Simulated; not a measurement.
Volume per atom (Å³/atom) of solids drawn from the class of oxides, at two levels: PBE (plane waves, PAW), and PBE-D4 (plane waves, PAW).

```csv
solid,PBE,PBE-D4,shift (%)
rutile PbO2,14.82,14.46,-2.4
A-type hexagonal La2O3,16.64,16.24,-2.4
stishovite (SiO2),8.05,7.90,-1.9
rutile CrO2,9.62,9.41,-2.2
anatase TiO2 (metastable phase),11.67,11.45,-1.9
"α-cristobalite (SiO2, P4₁2₁2, metastable phase)",15.31,13.76,-10.1
corundum Cr2O3,9.72,9.46,-2.7
corundum (α-Al2O3),8.76,8.59,-1.9
rutile SnO2,12.58,12.34,-1.9
α-quartz (SiO2),13.38,12.61,-5.8
```

The shifts run from -10.1 % to -1.9 %, with a median of -2.3 %.

Of 10 rows, PBE-D4 is the larger in 0 and the smaller in 10.

Database compounds that came out metallic weren't drawn.

The program's runs of these crystals have no spin polarisation, but for rutile CrO2, corundum Cr2O3.

Density-functional runs with spin start from parallel moments for rutile CrO2, opposed moments for corundum Cr2O3.

Spin–orbit coupling is left out, also for the solids with elements from indium on (rutile PbO2, A-type hexagonal La2O3, rutile SnO2); its size isn't shown.

The program's density-functional and Hartree–Fock values are scalar-relativistic unless marked +SOC, with PAW data made under PBE.
